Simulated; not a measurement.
# SiH− (triplet): from Hartree-Fock to the top rungs at distance Si1–H2 = 3.507 Å, aug-cc-pVDZ

Aim: climb from Hartree-Fock through coupled cluster and multireference methods for SiH− (triplet) at one geometry and basis, and see what each rung misses.

Method: aug-cc-pVDZ, core rule «outside noble gas», up to 5 orbitals frozen; program: unnamed code, Gaussian basis.

To be run: UHF; CCSD(T) on ROHF; CCSD(T) on UHF; BCCD(T) on ROHF; CISD as a restricted active space (open shells left free, so some higher excitations enter); CCSDT(Q) on ROHF; CCSDT(Q) on UHF; CASSCF and MRCISD+Q, 4 electrons in 4 orbitals; CASSCF and NEVPT2, 4 electrons in 4 orbitals; CASSCF and MRCISD+Q, 6 electrons in 5 orbitals; CASSCF and NEVPT2, 6 electrons in 5 orbitals; Full CI.

13 further runs of the same task are left out: 1 for a known fault of the program, 8 that didn't finish, 4 set aside as unsound or not needed. Runs told in other sessions of the task aren't counted.

**1. The system**

The geometry derives from a PBE0/def2-TZVPD stationary point (not a proven minimum). One bond is set to the value named and the two fragments are kept rigid.

2 atoms, charge -1, spin multiplicity 3.

Atoms are counted from 1 here; the program's logs count them from 0.

No contacts short enough for the rule that draws bonds.

As a file:

| atom | x (Å) | y (Å) | z (Å) |
| --- | --- | --- | --- |
| Si1 | 0.0000 | 0.0000 | 0.0000 |
| H2 | 0.0000 | 0.0000 | 3.5070 |

**2. UHF**

Input file in.yaml:

```yaml
crystal:
  periodic: [false, false, false]
  atoms:
    - {symbol: Si, position_ang: [0.000000, 0.000000, 0.000000]}
    - {symbol: H, position_ang: [0.000000, 0.000000, 3.507000]}
basis:
  gaussian: {orbitals: aug-cc-pVDZ}
total_charge: -1
magnetization: {spin_polarized: true, initial_magnetization: 2}
hamiltonian: {xc: hf}
output: {orbitals: {seedname: orbitals}}
```

Launch:

```
$ dft run in.yaml --threads 1 --pin off --events-out ev --progress --plain --max-ram 2393MiB
```

Further steps of the session: CCSD(T) on ROHF; CCSD(T) on UHF; BCCD(T) on ROHF; CISD as a restricted active space (open shells left free, so some higher excitations enter); CCSDT(Q) on ROHF; CCSDT(Q) on UHF; CASSCF and MRCISD+Q, 4 electrons in 4 orbitals; CASSCF and NEVPT2, 4 electrons in 4 orbitals; CASSCF and MRCISD+Q, 6 electrons in 5 orbitals; CASSCF and NEVPT2, 6 electrons in 5 orbitals; Full CI.

**Question.** What will the summary of the whole plan be? Wanted: FCI from the RHF energy; RMP2 from FCI; UMP2 from FCI; RCCSD from FCI; RCCSD(T) from FCI; UCCSD(T) from FCI; RCCSDT(Q) from FCI; UCCSDT(Q) from FCI; NEVPT2 pair from FCI.

The runs gave:

| quantity | value |
| --- | --- |
| FCI from the ROHF energy | -3.4348 eV |
| RMP2 from FCI | +1221.7 meV |
| UMP2 from FCI | +862.2 meV |
| RCCSD from FCI | +235.3 meV |
| RCCSD(T) from FCI | +75.3 meV |
| UCCSD(T) from FCI | +98.6 meV |
| RCCSDT(Q) from FCI | +2.3 meV |
| UCCSDT(Q) from FCI | +2.1 meV |
| NEVPT2 pair from FCI | +678.1 meV |
| MRCISD+Q pair from FCI | -8.9 meV |
| NEVPT2 valence from FCI | +731.1 meV |
| levels within 1 kcal/mol (43 meV) | RCCSDT, UCCSDT, RCCSDT(Q), UCCSDT(Q), MRCISD+Q pair, MRCISD+Q valence |
| T1 diagnostic | 0.118 |
| effectively unpaired electrons | 2.64 |

In words: RCCSD(T) misses by +75.3 meV, 2.2 % of the correlation energy. CCSD(T) misses by +75.3 meV on the restricted determinant and by +98.6 meV on the unrestricted one; the two need not hold the same state or core. MRCISD+Q pair, MRCISD+Q valence fall below full CI: the +Q correction isn't variational, and the cores differ from full CI's. The occupations show static correlation (2.64 effectively unpaired electrons where one determinant has 2). Of the multireference levels listed MRCISD+Q pair comes nearest in total energy (-8.9 meV), which doesn't show that its space is the better one. These misses are within one basis, not against nature; the frozen cores of restricted and unrestricted runs differ, which can shift their rows.

Levels on UHF freeze UHF's core orbitals, full CI those of ROHF, so the U rows can settle a little off it for that reason alone.

With open shells the CI space here admits some higher excitations, so it is larger than plain CISD.

Time and hardware: 12 timed runs behind this (inputs of 2 atoms) needed 0.57 to 74 s of wall time each (median 2.5 s), on one thread of Arm Neoverse V1. For example: BCCD(T)/aug-cc-pVDZ, 3.6 s; CCSD(T)/aug-cc-pVDZ (2 runs), 3.9 to 4.7 s each; CCSDT(Q)/aug-cc-pVDZ (2 runs), 9 to 11 s each. This isn't a like-for-like benchmark. The hosts were shared, and the program was a development build.
